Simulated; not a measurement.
The pair A = CH4O (SMILES CO) (first 6 atoms), B = CH5N (SMILES CN); geometry from B3LYP-D3(BJ)/def2-TZVP.
(charge 0, multiplicity 1):
```xyz
13

C      0.73666     0.27661     0.26200
O      0.50166    -0.91356     0.98112
H     -0.19379     0.76658    -0.05503
H      1.30309     0.02065    -0.63455
H      1.32656     1.00479     0.83584
H      0.00762    -0.68724     1.79613
C      0.54945     0.05274     4.28761
N     -0.66299    -0.22539     3.50937
H      1.05582     0.91830     3.86008
H      1.22778    -0.79589     4.20230
H      0.36811     0.24910     5.35017
H     -1.30440     0.55806     3.54169
H     -1.15596    -1.02877     3.88134
```

Frozen-core correlation.

Codes used: the program with Gaussian orbitals. Each number belongs to the level named beside it.

Total energies (hartree), monomers frozen at their geometry in the pair:

| structure | HF/aug-cc-pVDZ | B3LYP/def2-TZVPPD | MP2/aug-cc-pVDZ |
|---|---|---|---|
| AB | -210.2988601 | -211.6959329 | -211.0084044 |
| A in the pair's basis | -115.0607685 | -115.7800434 | -115.4222421 |
| B in the pair's basis | -95.2312250 | -95.9058023 | -95.5749376 |
| A | -115.0605047 | -115.7799879 | -115.4212665 |
| B | -95.2307000 | -95.9056652 | -95.5732991 |

Question: Work out the interaction energy without and with the counterpoise correction, and the superposition error, for each level.

Answer: 
E(AB) − E(A) − E(B), times 627.509 kcal/mol, with the monomers in their own basis and then in the pair's basis:
- HF/aug-cc-pVDZ: -4.80 uncorrected, -4.31 corrected; the monomers gain 0.49 kcal/mol from borrowed functions
- B3LYP/def2-TZVPPD: -6.45 uncorrected, -6.33 corrected; the monomers gain 0.12 kcal/mol from borrowed functions
- MP2/aug-cc-pVDZ: -8.68 uncorrected, -7.04 corrected; the monomers gain 1.64 kcal/mol from borrowed functions
